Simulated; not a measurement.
`C#COC`. Charge 0, multiplicity 1. The structure was optimised at the PBE0-D4/def2-TZVP level.

```xyz
8

C    -1.362    0.992   -1.229
C    -0.309    0.664   -0.756
O     0.838    0.331   -0.265
C     0.780   -0.642    0.784
H    -2.286    1.291   -1.659
H     0.196   -0.254    1.621
H     1.809   -0.816    1.090
H     0.333   -1.566    0.414
```

Q: What is the dipole moment at r2SCAN/def2-TZVPP? (An estimate is asked.)

A: The calculation gave: 2.01 D, with components (0.26, -1.34, 1.48) D in this frame, pointing from negative to positive charge.

Q: And with PBE, B3LYP, ωB97M-V? (Best estimate.)

A: Computed: PBE 1.96 D, B3LYP 1.97 D, ωB97M-V 1.97 D.

Q: Give the Mulliken charges with r2SCAN, PBE, ωB97M-V in def2-TZVPP. (An estimate is asked.)

A: the program gave:
```
atom  r2SCAN    PBE  ωB97M-V
  C1   -0.34  -0.23    -0.27
  C2    0.12  -0.02     0.06
  O3   -0.27  -0.19    -0.26
  C4    0.01  -0.14    -0.18
  H5    0.24   0.22     0.25
  H6    0.08   0.11     0.13
  H7    0.08   0.12     0.13
  H8    0.08   0.11     0.13
```

B3LYP here is the variant with VWN-RPA as its local correlation; programs differ in this.

Wall-clock times of runs on this molecule (8 atoms): PBE0-D4/def2-TZVPP single point, 3.8 s; B97M-V/def2-TZVPP single point, 8.5 s; wB97M-V/def2-TZVPP single point, 14 s; PBE0-D4/def2-TZVP relaxation, 30 s. They ran on 2 threads (processor not recorded). The program was a development build.
